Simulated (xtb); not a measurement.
NO, charge -1, singlet, geometry from GFN2-xTB (a state made from the parent by changing its charge); GFN1-xTB (xtb 6.7.1).

xtb was given this input:
```
$ xtb mol.xyz --gfn 1 --chrg -1 --uhf 0 --json

# file mol.xyz
2

N     -0.00000000    -0.00000000    -0.69049269
O      0.00000000     0.00000000     0.60418110
```

Problem. What does xtb print? Leave out banner, timings and long lists.

Solution. 
```
   ID    Z sym.   atoms
    1    7 N      1
    2    8 O      2

           -------------------------------------------------
          |                Calculation Setup                |
           -------------------------------------------------

           -------------------------------------------------
          |                 G F N 1 - x T B                 |
           -------------------------------------------------

          ...................................................
          :                      SETUP                      :
          :.................................................:
          :  # basis functions                   8          :
          :  # atomic orbitals                   8          :
          :  # shells                            4          :
          :  # electrons                        12          :
          :  # halogen bonds                     0          :
          :  max. iterations                   250          :
          :  Hamiltonian                  GFN1-xTB          :
          :  restarted?                      false          :
          :  GBSA solvation                  false          :
          :  PC potential                    false          :
          :  electronic temp.          300.0000000     K    :
          :  accuracy                    1.0000000          :
          :  -> integral cutoff          0.2500000E+02      :
          :  -> integral neglect         0.1000000E-07      :
          :  -> SCF convergence          0.1000000E-05 Eh   :
          :  -> wf. convergence          0.2000000E-04 e    :
          :  Broyden damping             0.4000000          :
          :  net charge                         -1          :
          :  unpaired electrons                  0          :
          ...................................................

 iter      E             dE          RMSdq      gap      omega  full diag
   1     -7.9139064 -0.791391E+01  0.636E+00    0.00       0.0  T
   2     -7.9333485 -0.194421E-01  0.358E+00    0.00       1.0  T
   3     -7.9348071 -0.145859E-02  0.194E+00    0.00       1.0  T
   4     -7.9352334 -0.426336E-03  0.121E-01    0.00       1.0  T
   5     -7.9352594 -0.260076E-04  0.533E-03    0.00      13.3  T
   6     -7.9352595 -0.413313E-07  0.134E-03    0.00      52.8  T
   7     -7.9352595 -0.208146E-08  0.143E-05    0.00    4937.8  T
   8     -7.9352595 -0.326850E-12  0.536E-10    0.00  100000.0  T

   *** convergence criteria satisfied after 8 iterations ***

         :::::::::::::::::::::::::::::::::::::::::::::::::::::
         ::                     SUMMARY                     ::
         :::::::::::::::::::::::::::::::::::::::::::::::::::::
         :: total energy              -7.925995457254 Eh    ::
         :: gradient norm              0.001593782543 Eh/a0 ::
         :: HOMO-LUMO gap              0.000000000000 eV    ::
         ::.................................................::
         :: SCC energy                -7.935259460368 Eh    ::
         :: -> electrostatic           0.226437786937 Eh    ::
         :: repulsion energy           0.009388895983 Eh    ::
         :: dispersion energy         -0.000124892869 Eh    ::
         :: halogen bond corr.         0.000000000000 Eh    ::
         :: add. restraining           0.000000000000 Eh    ::
         :: total charge              -1.000000000000 e     ::
         :::::::::::::::::::::::::::::::::::::::::::::::::::::

           -------------------------------------------------
          |                Property Printout                |
           -------------------------------------------------

    * Orbital Energies and Occupations

         #    Occupation            Energy/Eh            Energy/eV
      -------------------------------------------------------------
         1        2.0000           -0.4591841             -12.4950
         2        2.0000           -0.3303614              -8.9896
         3        2.0000           -0.2105058              -5.7282
         4        2.0000           -0.2105058              -5.7282
         5        2.0000           -0.1885776              -5.1315
         6        1.0000           -0.0032962              -0.0897 (HOMO)
         7        1.0000           -0.0032962              -0.0897 (LUMO)
         8                          0.5414950              14.7348
      -------------------------------------------------------------
                  HL-Gap            0.0000000 Eh            0.0000 eV
             Fermi-level           -0.0032962 Eh           -0.0897 eV

  Mulliken/CM5 charges         n(s)   n(p)   n(d)
     1N    -0.42517 -0.46484   1.776  3.649  0.000
     2O    -0.57483 -0.53516   1.812  4.763  0.000

Wiberg/Mayer (AO) data.
largest (>0.10) Wiberg bond orders for each atom

 ---------------------------------------------------------------------------
     #   Z sym  total        # sym  WBO       # sym  WBO       # sym  WBO
 ---------------------------------------------------------------------------
     1   7 N    1.383 --     2 O    1.383
     2   8 O    1.383 --     1 N    1.383
 ---------------------------------------------------------------------------

Topologies differ in total number of bonds
Writing topology from bond orders to xtbtopo.mol

 dipole moment from electron density (au)
     X       Y       Z
   0.0000   0.0000   0.0664  total (Debye):    0.169

           -------------------------------------------------
          | TOTAL ENERGY               -7.925995457254 Eh   |
          | GRADIENT NORM               0.001593782543 Eh/α |
          | HOMO-LUMO GAP               0.000000000000 eV   |
           -------------------------------------------------

normal termination of xtb
```
